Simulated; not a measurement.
Molecule: NH, net charge 0, singlet state, run with a restricted closed-shell reference. This is an excited state: the ground state of NH is the triplet, whose ionisation energy is higher. 
Coordinates optimised at B3LYP-D3(BJ)/def2-TZVP:
```
N
H 1 1.0398
```
Charge 0, spin multiplicity 1.

Quantity: vertical ionisation energy (to the doublet state of charge +1; each state is the SCF solution reached for its spin; the UHF <S^2> is 1.24 for the doublet (pure: 0.75); for the doublet T1 is 0.109; for the singlet the Hartree-Fock reference is unstable and T1 is 0.007), in eV. Frozen core in correlated methods unless marked; unrestricted references for open shells; no spin-orbit coupling. Non-relativistic. CBS(X,Y): correlation extrapolated as X^-3; Hartree-Fock from the larger set. [CCSD(T)-MP2]/basis is that difference in the basis named.

| level | program | vertical ionisation energy (eV) |
|---|---|---|
| HF/def2-QZVPPD | unnamed code | 9.73 |
| B3LYP/def2-TZVPD | unnamed code | 11.47 |
| CAM-B3LYP/def2-TZVPD | unnamed code | 11.47 |
| SCS-MP2/def2-SVPD | unnamed code | [?] |
| SCS-MP2/aug-cc-pVTZ | unnamed code | 11.46 |
| RI-MP2/CBS(def2-TZVPPD,def2-QZVPPD)+[CCSD(T)-MP2]/def2-SVPD | unnamed code | [?] |
| CCSD(T)/CBS(aug-cc-pVTZ,aug-cc-pVQZ) | unnamed code | 11.65 |

**Question.** Fill in the missing entries.

**Answer.** 
- SCS-MP2/def2-SVPD, vertical ionisation energy (eV): 11.17
- RI-MP2/CBS(def2-TZVPPD,def2-QZVPPD)+[CCSD(T)-MP2]/def2-SVPD, vertical ionisation energy (eV): 11.75
